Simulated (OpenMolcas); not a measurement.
# doublet CH3N+: a chain of runs

Wanted: a single-point energy (UHF/STO-3G), then a single-point energy (CASSCF(3,3)/STO-3G), then a single-point energy (CASPT2(3,3)/STO-3G), then a single-point energy (NEVPT2(3,3)/STO-3G), then the energy (MRCI(3,3)/STO-3G) of doublet CH3N+. 

Program for the calculation: OpenMolcas 26.06.

## Step 1: The system as given

CH3N+: 5 atoms, total charge +1, spin state doublet. As SMILES of the parent species, `C=N`. The shape is that of a PBE0-D4/def2-TZVP optimisation. That shape belongs to the parent species and isn't relaxed for this state.

Bond lengths: C1–N2 1.261 Å, C1–H3 1.096 Å, C1–H4 1.092 Å, N2–H5 1.021 Å. Angles: C1–N2–H5 111.0°, N2–C1–H3 124.9°, N2–C1–H4 118.8°, H3–C1–H4 116.3°.

## Step 2: A single-point energy at UHF/STO-3G (run 1)

input.xyz reads:

```xyz
5

C     -0.037200    -0.386500     0.038000
N      0.623200     0.654300    -0.225900
H     -1.090200    -0.400600     0.342700
H      0.457500    -1.356900    -0.036200
H      0.046700     1.489800    -0.118600
```

step1.input reads:

```
* CH3N Hartree-Fock
>>> EXPORT MOLCAS_PRINT=2

&GATEWAY
  BasLib=$CurrDir
  Coord=input.xyz
  Basis=STO-3G
  Group=NoSym

&SEWARD

&SCF
  UHF
  Charge=1
  Spin=2
  Scramble=0.25
  PrOrbitals=1 1
```

The basis set STO-3G is read from a file made from the Basis Set Exchange's data (not shown).

Command:

```console
$ export MOLCAS_MEM=1860
$ pymolcas step1.input > step1.log
```

Standard output, cut to the lines that bear on the results:

```text
--- Start Module: gateway ---
[...]
--- Stop Module: gateway /rc=_RC_ALL_IS_WELL_ ---
--- Start Module: seward ---
[...]
      Basis functions           13
--- Stop Module: seward /rc=_RC_ALL_IS_WELL_ ---
--- Start Module: scf ---
[...]
       Convergence after  22 Iterations
[...]
::    Total SCF energy                                -92.5439031219
[...]
      Total spin, S                                     0.6036793203
[...]
      Total electronic charge=   15.000000
      Total            charge=    1.000000
[...]
      Dipole Moment (debye):
      Origin of the operator (angstrom)=    0.2649    0.1466   -0.0867
                   X= -1.2190E+00               Y=  3.6292E-01               Z=  3.2595E-01           Total=  1.3130E+00
      Center of Charge (angstrom)
[...]
--- Stop Module: scf /rc=_RC_ALL_IS_WELL_ ---
[...]
```

It took 1.9 s on 1 thread of Intel Xeon Platinum 8488C (Sapphire Rapids), shared host; peak memory 0.37 GiB.

## Step 3: The energy at CASSCF(3,3)/STO-3G (run 2)

input.xyz is that of step 2.

step2.inp reads:

```
&GATEWAY
 BasLib=$CurrDir
 Coord=input.xyz
 Basis=STO-3G
 Group=NoSym

&SEWARD

&RASSCF
 FileOrb=$CurrDir/step1.UnaOrb
 Spin=2
 Nactel=3 0 0
 Inactive=6
 Ras2=3
 OrbListing=Nothing
```

The basis set STO-3G is read from a file made from the Basis Set Exchange's data (not shown).

Command:

```console
$ export MOLCAS_MEM=1860
$ pymolcas step2.inp > step2.log
```

Standard output, cut to the lines that bear on the results:

```text
--- Start Module: gateway ---
[...]
--- Stop Module: gateway /rc=_RC_ALL_IS_WELL_ ---
--- Start Module: seward ---
[...]
      Basis functions           13
--- Stop Module: seward /rc=_RC_ALL_IS_WELL_ ---
--- Start Module: rasscf ---
[...]
      Number of active orbitals                  3
[...]
      Spin quantum number                      0.5
[...]
      Active orbitals                            3
[...]
      Number of CSFs                             8
[...]
      Number of root(s) required                 1
[...]
      Convergence after  9 iterations
[...]
      printout of CI-coefficients larger than  0.05 for root  1
      energy=     -92.571454
      conf/sym  111     Coeff  Weight
             1  2u0  -0.96977 0.94045
             4  udu   0.11349 0.01288
             6  uud   0.06553 0.00429
             8  0u2  -0.20586 0.04238
      Natural orbitals and occupation numbers for root  1
      sym 1:   1.898065   1.000000   0.101935
      ************************************************************************************************************************
      *                                                    Final results                                                     *
[...]
::    RASSCF root number  1 Total energy:    -92.57145377
[...]
      Total electronic charge=   15.000000
      Total            charge=    1.000000
[...]
      Dipole Moment (debye):
      Origin of the operator (angstrom)=    0.2649    0.1466   -0.0867
                   X= -1.1362E+00               Y=  5.8527E-01               Z=  2.8638E-01           Total=  1.3098E+00
      Center of Charge (angstrom)
[...]
--- Stop Module: rasscf /rc=_RC_ALL_IS_WELL_ ---
[...]
```

Run time: 1.8 s. Hardware: 1 thread of Intel Xeon Platinum 8488C (Sapphire Rapids), shared host; peak memory 0.37 GiB.

## Step 4: The energy at CASPT2(3,3)/STO-3G (run 3)

input.xyz is that of step 3.

step3.inp reads:

```
>>> EXPORT MOLCAS_PRINT=2

&GATEWAY
 BASLIB=$CurrDir
 COORD=input.xyz
 BASIS=STO-3G
 GROUP=NoSym

&SEWARD

&RASSCF
 FILEORB=$CurrDir/step2.RasOrb
 SPIN=2
 NACTEL=3 0 0
 INACTIVE=6
 RAS2=3
 ORBLISTING=Nothing

&CASPT2
 IMAGINARY=0.1
 FROZEN=2
```

The basis set STO-3G is read from a file made from the Basis Set Exchange's data (not shown).

Command:

```console
$ export MOLCAS_MEM=1860
$ pymolcas step3.inp > step3.log
```

Standard output, cut to the lines that bear on the results:

```text
--- Start Module: gateway ---
[...]
--- Stop Module: gateway /rc=_RC_ALL_IS_WELL_ ---
[...]
      Basis functions           13
[...]
--- Start Module: rasscf ---
[...]
      Number of active orbitals                  3
[...]
      Spin quantum number                      0.5
[...]
      Active orbitals                            3
[...]
      Number of CSFs                             8
[...]
      Number of root(s) required                 1
[...]
      Convergence after  9 iterations
[...]
      printout of CI-coefficients larger than  0.05 for root  1
      energy=     -92.571461
      conf/sym  111     Coeff  Weight
             1  2u0  -0.96992 0.94075
             4  udu   0.11316 0.01281
             6  uud   0.06534 0.00427
             8  0u2  -0.20537 0.04218
      Natural orbitals and occupation numbers for root  1
      sym 1:   1.898572   1.000000   0.101428
      ************************************************************************************************************************
      *                                                    Final results                                                     *
[...]
::    RASSCF root number  1 Total energy:    -92.57146135
[...]
      Total electronic charge=   15.000000
      Total            charge=    1.000000
[...]
      Dipole Moment (debye):
      Origin of the operator (angstrom)=    0.2649    0.1466   -0.0867
                   X= -1.1359E+00               Y=  5.7632E-01               Z=  2.8693E-01           Total=  1.3057E+00
      Center of Charge (angstrom)
[...]
--- Stop Module: rasscf /rc=_RC_ALL_IS_WELL_ ---
--- Start Module: caspt2 ---
[...]
 ###    WARNING: User changed nr of frozen orbitals.                         ###
 ###############################################################################
[...]
      E2 (Variational):          -0.0797081738
      Total energy:             -92.6511695266
[...]
      Reference weight:           0.96813
[...]
::    CASPT2 Root  1     Total energy:    -92.65116953
[...]
--- Stop Module: caspt2 /rc=_RC_ALL_IS_WELL_ ---
[...]
```

It took 1.9 s on 1 thread of Intel Xeon Platinum 8488C (Sapphire Rapids), shared host; peak memory 0.37 GiB.

## Step 5: The energy at NEVPT2(3,3)/STO-3G (run 4)

input.xyz is that of step 4.

step4.input reads:

```
* CH3N NEVPT2

&GATEWAY
 BasLib=$CurrDir
 Coord=input.xyz
 Basis=STO-3G
 Group=NoSym

&SEWARD

&RASSCF
 FileOrb=$CurrDir/step2.RasOrb
 Spin=2
 Nactel=3 0 0
 Inactive=6
 Ras2=3
 OrbListing=Nothing

&CASPT2
 SC-NEVPT2
 Frozen=2
```

The basis set STO-3G is read from a file made from the Basis Set Exchange's data (not shown).

Command:

```console
$ export MOLCAS_MEM=1860
$ pymolcas step4.input > step4.log
```

Standard output, cut to the lines that bear on the results:

```text
--- Start Module: gateway ---
[...]
--- Stop Module: gateway /rc=_RC_ALL_IS_WELL_ ---
[...]
      Basis functions           13
[...]
--- Start Module: rasscf ---
[...]
      Number of active orbitals                  3
[...]
      Spin quantum number                      0.5
[...]
      Active orbitals                            3
[...]
      Number of CSFs                             8
[...]
      Number of root(s) required                 1
[...]
      Convergence after  9 iterations
[...]
      printout of CI-coefficients larger than  0.05 for root  1
      energy=     -92.571461
      conf/sym  111     Coeff  Weight
             1  2u0  -0.96992 0.94075
             4  udu   0.11316 0.01281
             6  uud   0.06534 0.00427
             8  0u2  -0.20537 0.04218
      Natural orbitals and occupation numbers for root  1
      sym 1:   1.898572   1.000000   0.101428
      ************************************************************************************************************************
      *                                                    Final results                                                     *
[...]
::    RASSCF root number  1 Total energy:    -92.57146135
[...]
      Total electronic charge=   15.000000
      Total            charge=    1.000000
[...]
      Dipole Moment (debye):
      Origin of the operator (angstrom)=    0.2649    0.1466   -0.0867
                   X= -1.1359E+00               Y=  5.7632E-01               Z=  2.8693E-01           Total=  1.3057E+00
      Center of Charge (angstrom)
[...]
--- Stop Module: rasscf /rc=_RC_ALL_IS_WELL_ ---
--- Start Module: caspt2 ---
[...]
 ###    WARNING: User changed nr of frozen orbitals.                         ###
 ###############################################################################
[...]
      E2 (Variational):          -0.0813051574
[...]
      E2 (Variational):          -0.0809527504
      Total energy:             -92.6524141033
[...]
      Reference weight:           0.96716
[...]
::    SC-NEVPT2 Root  1     Total energy:    -92.65241410
[...]
--- Stop Module: caspt2 /rc=_RC_ALL_IS_WELL_ ---
[...]
```

Wall time 1.9 s (1 thread of Intel Xeon Platinum 8488C (Sapphire Rapids), shared host); peak memory 0.37 GiB.

## Step 6: The energy at MRCI(3,3)/STO-3G (run 5)

input.xyz is that of step 5.

step5.inp reads:

```
&gateway
 baslib = $CurrDir
 coord = input.xyz
 basis = STO-3G
 group = NoSym

&seward

&rasscf
 fileorb = $CurrDir/step2.RasOrb
 spin = 2
 nactel = 3 0 0
 inactive = 6
 ras2 = 3
 orblisting = Nothing

&motra
 lumorb
 frozen = 2

&guga
 electrons = 11
 spin = 2
 inactive = 4
 active = 3
 ciall = 1

&mrci
 sdci
```

The basis set STO-3G is read from a file made from the Basis Set Exchange's data (not shown).

Command:

```console
$ export MOLCAS_MEM=1860
$ pymolcas step5.inp > step5.log
```

Standard output, cut to the lines that bear on the results:

```text
--- Start Module: gateway ---
[...]
--- Stop Module: gateway /rc=_RC_ALL_IS_WELL_ ---
[...]
      Basis functions           13
[...]
      Number of active orbitals                  3
[...]
      Spin quantum number                      0.5
[...]
      Active orbitals                            3
[...]
      Number of CSFs                             8
[...]
      Number of root(s) required                 1
[...]
      Convergence after  9 iterations
[...]
      printout of CI-coefficients larger than  0.05 for root  1
      energy=     -92.571461
      conf/sym  111     Coeff  Weight
             1  2u0  -0.96992 0.94075
             4  udu   0.11316 0.01281
             6  uud   0.06534 0.00427
             8  0u2  -0.20537 0.04218
      Natural orbitals and occupation numbers for root  1
      sym 1:   1.898572   1.000000   0.101428
      ************************************************************************************************************************
      *                                                    Final results                                                     *
[...]
::    RASSCF root number  1 Total energy:    -92.57146135
[...]
      Dipole Moment (debye):
      Origin of the operator (angstrom)=    0.2649    0.1466   -0.0867
                   X= -1.1359E+00               Y=  5.7632E-01               Z=  2.8693E-01           Total=  1.3057E+00
      Center of Charge (angstrom)
[...]
      *** WARNING: Default frozen orbitals is overwritten by user input.
      *** Default values:   2
[...]
--- Start Module: guga ---
[...]
--- Stop Module: guga /rc=_RC_ALL_IS_WELL_ ---
--- Start Module: mrci ---
[...]
       (But an ACPF correction will be computed)
       USE THE DEFAULT ACPF G-VALUE GFAC=  0.18181818181818182
[...]
                      CI ENERGY:   -92.67397690
[...]
                ACPF CORRECTION:    -0.00525849
[...]
      Total electronic charge=   15.000000
      Total            charge=    1.000000
[...]
     ACPF CORRECTION:     -0.00525849
[...]
  CI State   1     Total energy:    -92.67397690     QDav:     -0.00650115     QACPF:     -0.00525849
[...]
--- Stop Module: mrci /rc=_RC_ALL_IS_WELL_ ---
[...]
```

Run time: 2.1 s. Hardware: 1 thread of Intel Xeon Platinum 8488C (Sapphire Rapids), shared host; peak memory 0.37 GiB.

## Step 7: Outcome

```
                                             quantity         value
                      run 1, UHF/STO-3G: total energy  -92.54390 Eh
run 1, UHF/STO-3G: HOMO energy (highest over α and β)     -21.15 eV
 run 1, UHF/STO-3G: LUMO energy (lowest over α and β)      -5.70 eV
                              run 1, UHF/STO-3G: ⟨S²⟩         0.968
              run 2, CASSCF(3,3)/STO-3G: total energy  -92.57145 Eh
              run 3, CASPT2(3,3)/STO-3G: total energy  -92.65117 Eh
              run 4, NEVPT2(3,3)/STO-3G: total energy  -92.65241 Eh
                run 5, MRCI(3,3)/STO-3G: total energy  -92.67398 Eh
```

In words: ⟨S²⟩ (run 1, UHF/STO-3G) is 0.97 where a pure doublet has 0.75: the reference is spin-contaminated. Mulliken charges (run 2, CASSCF(3,3)/STO-3G) run from +0.06 on N2 to +0.39 on H5; they depend strongly on the basis. 
